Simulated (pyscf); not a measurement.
**Four-centre exchange: HO–SiH: [singlet] + water (H₂O) -> HO–Si:–OH [singlet] + hydrogen (H₂)**

Gas phase, singlet surface, charge 0. Bonds broken: Si2–H4, O5–H6. Bonds formed: Si2–O5, H4–H6. Optimised with ωB97X-D3(BJ)/def2-SVP in PySCF.

Transition state (Å):

```xyz
7

O     -1.0544    -1.2802     0.9510
Si    -0.8162     0.3632     0.8342
H     -1.0264    -1.8264     0.1567
H     -1.9556     0.6857    -0.5165
O      0.1486     0.2836    -0.8444
H     -1.0334     0.5815    -0.9934
H      0.7603     1.0190    -0.9888
```

One imaginary mode, 1423i cm⁻¹; descent along it reached the two sides named, in the forms told below.

| bond | change | reactant side (Å) | saddle | product side |
|---|---|---|---|---|
| Si2–H4 | breaks | 1.554 | 1.796 | 4.2 |
| O5–H6 | breaks | 0.968 | 1.228 | 2.466 |
| Si2–O5 | forms | 2.208 | 1.938 | 1.685 |
| H4–H6 | forms | 2.492 | 1.043 | 0.762 |

Electronic energies relative to the separated reactants (kcal/mol):

```json
[
 {"level": "ωB97X-D3(BJ)/def2-TZVP", "barrier": "5.5", "reaction energy": "-36.3", "reverse barrier": "41.8"},
 {"level": "PBE/def2-TZVP", "barrier": "0.5", "reaction energy": "-35.6", "reverse barrier": "36.1"},
 {"level": "r²SCAN/def2-TZVP", "barrier": "0.7", "reaction energy": "-38.3", "reverse barrier": "39.0"},
 {"level": "B3LYP-D3(BJ)/def2-TZVP", "barrier": "5.5", "reaction energy": "-36.4", "reverse barrier": "41.8"},
 {"level": "PBE0-D3(BJ)/def2-TZVP", "barrier": "2.8", "reaction energy": "-34.9", "reverse barrier": "37.7"},
 {"level": "M06-2X/def2-TZVP", "barrier": "5.0", "reaction energy": "-38.7", "reverse barrier": "43.7"},
 {"level": "ωB97M-D3(BJ)/def2-TZVP", "barrier": "5.8", "reaction energy": "-36.2", "reverse barrier": "41.9"},
 {"level": "HF/def2-TZVP", "barrier": "23.2", "reaction energy": "-32.5", "reverse barrier": "55.7"}
]
```

With ωB97M-D3(BJ)/def2-TZVP energies and thermal terms (ideal gas, 1 atm, RRHO with modes under 100 cm⁻¹ raised to 100, one conformer, R ln 2 for chiral ones without a mode under 150 cm⁻¹), in kcal/mol:

| T (K) | ΔH‡ | ΔG‡ | ΔH | ΔG |
|---|---|---|---|---|
| 298 | 4.2 | 14.5 | -38.4 | -36.3 |
| 600 | 4.3 | 24.9 | -37.4 | -34.4 |
| 900 | 4.9 | 35.1 | -36.5 | -33.2 |
| 1200 | 5.8 | 45.0 | -35.9 | -32.1 |

On the reactant side the descent ends in a bound adduct, 11.1 kcal/mol under the separated species and 16.6 kcal/mol under the saddle at ωB97X-D3(BJ)/def2-TZVP. At the saddle there is also a short H–Si contact that neither side keeps. The same reactants also have a lower saddle for an identity exchange, in which water's OH replaces the OH on silicon and HO–SiH: [singlet] + H₂O form again, with no net change (barrier +0.4 kcal/mol at ωB97M-D3(BJ)/def2-TZVP, against +5.8 kcal/mol here). One saddle was located; it need not be the lowest between these sides.
